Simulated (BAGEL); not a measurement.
# BOF (fluoro(oxo)borane) at HF/6-31G(d) (density fitting with qzvpp-jkfit, spherical functions)

What is the vertical singlet–triplet gap of BOF (fluoro(oxo)borane) at HF/6-31G* (density fitting with qzvpp-jkfit, spherical functions)? 

The calculation is run with BAGEL 1.2.2.

10 further runs of the same task are left out: 10 set aside as unsound or not needed.

**1. The system as given**

The species is BOF (3 atoms), meant as a singlet with charge 0. SMILES: `O=BF`. Geometry: relaxed at PBE0-D4/def2-TZVP.

Bond lengths: O1–B2 1.206 Å, B2–F3 1.282 Å. Angles: O1–B2–F3 180.0°.

**2. A single-point energy at HF/6-31G(d) (density fitting with qzvpp-jkfit, spherical functions)**

Contents of job.json:

```json
{ "bagel": [

{
  "title": "molecule",
  "basis": "6-31gs.json",
  "df_basis": "qzvpp-jkfit",
  "angstrom": true,
  "geometry": [
    { "atom": "O", "xyz": [    0.983100,   -0.565100,    0.479900 ] },
    { "atom": "B", "xyz": [    0.020300,   -0.011600,    0.009900 ] },
    { "atom": "F", "xyz": [   -1.003400,    0.576800,   -0.489800 ] }
  ]
},
{
  "title": "hf"
},
{
  "title": "print",
  "file": "orbitals.molden",
  "orbitals": true
}

]}
```

The basis set 6-31G* is read from a file made from the Basis Set Exchange's data (not shown).

The run is started by

```bash
$ BAGEL_NUM_THREADS=1 BAGEL job.json > job.out
```

The program printed:

```text
* using 1 threads per process

  ===============================================================
  ===============================================================

  *** Geometry ***

  { "atom" : "O", "xyz" : [      1.857790,     -1.067884,      0.906880 ] },
  { "atom" : "B", "xyz" : [      0.038361,     -0.021921,      0.018708 ] },
  { "atom" : "F", "xyz" : [     -1.896151,      1.089994,     -0.925588 ] },

  Number of auxiliary basis functions:      229

  Since a DF basis is specified, we compute 2- and 3-index integrals:
    o Being stored without compression. Storage requirement is 0.003 GB

  Number of basis functions:       42
  Number of electrons      :       22

    * METHOD: MOLECULE                             0.04

  *** RHF ***

  === Nuclear Repulsion ===
    51.4389501297

      * DIIS with orbital gradients will be used.

  === RHF iteration (6-31gs.json) ===
      0       -198.84351123          0.04395398           0.00
      1       -198.94154875          0.03657908           0.00
      2       -199.07175632          0.00294048           0.00
      3       -199.07295287          0.00154781           0.00
      4       -199.07334118          0.00031804           0.00
      5       -199.07337363          0.00006597           0.01
      6       -199.07337471          0.00001291           0.00
      7       -199.07337474          0.00000396           0.00
      8       -199.07337475          0.00000122           0.00
      9       -199.07337475          0.00000055           0.00
     10       -199.07337475          0.00000010           0.00
     11       -199.07337475          0.00000004           0.00
     12       -199.07337475          0.00000001           0.00
    * SCF iteration converged.

    * Permanent dipole moment:
           (    0.740640,    -0.425841,     0.361565) a.u.

    * METHOD: HF                                   0.11

    * METHOD: PRINT                                0.01

  ===============================================================
```

Wall time 0.28 s (1 thread of Arm Neoverse V1, shared host).

**3. The triplet, same level**

Contents of hf.json:

```json
{ "bagel" : [

{
  "title" : "molecule",
  "basis" : "6-31gs.json",
  "df_basis" : "qzvpp-jkfit",
  "angstrom" : true,
  "geometry" : [
    { "atom" : "O", "xyz" : [       0.983100,      -0.565100,       0.479900 ] },
    { "atom" : "B", "xyz" : [       0.020300,      -0.011600,       0.009900 ] },
    { "atom" : "F", "xyz" : [      -1.003400,       0.576800,      -0.489800 ] }
  ]
},

{
  "title" : "uhf",
  "nopen" : 2
},

{
  "title" : "print",
  "file" : "orbitals.molden",
  "orbitals" : true
}

]}
```

The basis set 6-31G* is read from a file made from the Basis Set Exchange's data (not shown).

The run is started by

```bash
$ BAGEL_NUM_THREADS=1 BAGEL hf.json > hf.out
```

The program printed:

```text
* using 1 threads per process

  ===============================================================
  ===============================================================

  *** Geometry ***

  { "atom" : "O", "xyz" : [      1.857790,     -1.067884,      0.906880 ] },
  { "atom" : "B", "xyz" : [      0.038361,     -0.021921,      0.018708 ] },
  { "atom" : "F", "xyz" : [     -1.896151,      1.089994,     -0.925588 ] },

  Number of auxiliary basis functions:      229

  Since a DF basis is specified, we compute 2- and 3-index integrals:
    o Being stored without compression. Storage requirement is 0.003 GB

  Number of basis functions:       42
  Number of electrons      :       22

    * METHOD: MOLECULE                             0.04

  *** Open-shell HF ***

  === Nuclear Repulsion ===
    51.4389501297

      * DIIS with orbital gradients will be used.

  === UHF iteration (6-31gs.json) ===
      0       -198.68022261          0.05574506           0.01
      1       -198.75803734          0.03675414           0.01
      2       -198.78209860          0.02316962           0.01
      3       -198.79757902          0.00141806           0.01
      4       -198.79780528          0.00056923           0.01
      5       -198.79785984          0.00014291           0.01
      6       -198.79786933          0.00003657           0.01
      7       -198.79787107          0.00001442           0.01
      8       -198.79787142          0.00000895           0.01
      9       -198.79787156          0.00000660           0.01
     10       -198.79787159          0.00000691           0.01
     11       -198.79787157          0.00000653           0.01
     12       -198.79787150          0.00000315           0.01
     13       -198.79787149          0.00000094           0.01
     14       -198.79787149          0.00000029           0.01
     15       -198.79787149          0.00000009           0.01
     16       -198.79787149          0.00000006           0.01
     17       -198.79787149          0.00000005           0.01
     18       -198.79787149          0.00000004           0.01
     19       -198.79787149          0.00000002           0.01
     20       -198.79787149          0.00000001           0.01
    * SCF iteration converged.

    * S^2 (UHF) is 2.0062

    * Permanent dipole moment:
           (   -0.203879,     0.115953,    -0.099199) a.u.

    * METHOD: UHF                                  0.25

    * METHOD: PRINT                                0.01

  ===============================================================
```

It took 0.42 s on 1 thread of Arm Neoverse V1, shared host.

**4. Summary of results**

At HF/6-31G* (density fitting with qzvpp-jkfit, spherical functions):

| quantity | value |
| --- | --- |
| singlet: total energy | -199.07337 Eh |
| singlet: dipole moment | 2.36 D |
| singlet: HOMO energy | -14.01 eV |
| singlet: LUMO energy | 4.74 eV |
| singlet: HOMO–LUMO gap | 18.75 eV |
| triplet: total energy | -198.79787 Eh |
| triplet: dipole moment | 0.65 D |
| triplet: ⟨S²⟩ | 2.006 |
| vertical energy of the triplet above the singlet | 7.497 eV |

In words: At this shape the triplet lies 7.50 eV (173 kcal/mol) above the singlet.
